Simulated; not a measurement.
in.yaml

```yaml
crystal:
  periodic: [false, false, false]
  atoms:
    - {symbol: Br, position_ang: [0.554769, 0.315876, 0.000000]}
    - {symbol: H, position_ang: [0.504769, 0.015876, 0.000000]}
    - {symbol: Si, position_ang: [2.373169, 0.015876, 0.000000]}
    - {symbol: H, position_ang: [2.985350, -0.858408, 1.090012]}
    - {symbol: H, position_ang: [2.985350, -0.858408, -1.090012]}
basis:
  gaussian: {orbitals: 6-31G}
magnetization: {spin_polarized: true, initial_magnetization: 0}
correlation: {method: ccsd_t, electrons: valence}
scf: {omitted_lower_state_checks: [cluster_reference]}
```

```sh
$ dft run in.yaml --threads 1 --pin off --events-out ev --progress --plain --max-ram 2393MiB
```

(1) One thing in this input was set wrong on purpose, beside settings that are merely unusual. What is the gravest fault, and what does the program do?

Answers

(1) Atoms on top of each other. How the run ends: converged.
```
these checks for a lower state are left out or cut short: cluster_reference
496 factors; integrals over basis functions are off by at most 1.6e-4 eV
mean field evaluation 1: about -77585.7104 eV, gradient 1.7e1 eV
mean field evaluation 2: about -77585.7210 eV, gradient 1.7e1 eV
mean field evaluation 4: about -77587.1014 eV, gradient 5.8e-1 eV
mean field evaluation 8: about -77587.1092 eV, gradient 6.0e-3 eV
mean field -77587.10915975 eV, -2851.2736711893 hartree, gradient 2.0e-6 eV, S^2 0.000000; 0 other end points of the search recorded, 0 dependent functions left out
14 core orbitals not correlated: weight in the atoms' cores, before any rotation towards them, 0.979 or more for the frozen orbitals, at most 0.032 for the correlated occupied ones
reference -77587.10915975 eV, -2851.2736711893 hartree; 12, 12 occupied and 22, 22 virtual orbitals, 496 factors
second order -5.75790818 eV of doubles, -0.00000000 eV of singles
cycle   1  -5.88587715 eV  change   -1.3e-1 eV  update   5.4e-2
cycle   2  -6.10206644 eV  change   -2.2e-1 eV  update   2.0e-2
cycle   3  -6.09640459 eV  change    5.7e-3 eV  update   4.9e-3
cycle   4  -6.09877952 eV  change   -2.4e-3 eV  update   1.7e-3
cycle   5  -6.09961395 eV  change   -8.3e-4 eV  update   4.6e-4
cycle   6  -6.09930923 eV  change    3.0e-4 eV  update   1.2e-4
cycle   7  -6.09932200 eV  change   -1.3e-5 eV  update   3.7e-5
cycle   8  -6.09933812 eV  change   -1.6e-5 eV  update   1.2e-5
perturbative correction -0.06170715 eV, -0.0022676958 hartree
Total energy: -77593.27020501 eV, -2851.5000854267 hartree
Checks for a lower state left out: cluster_reference
```

Cost: the CCSD(T)/6-31G run behind this (5 atoms in its input) took 1.4 s (wall time) on one thread of Arm Neoverse V2. The host was shared with other jobs. The program was a development build.
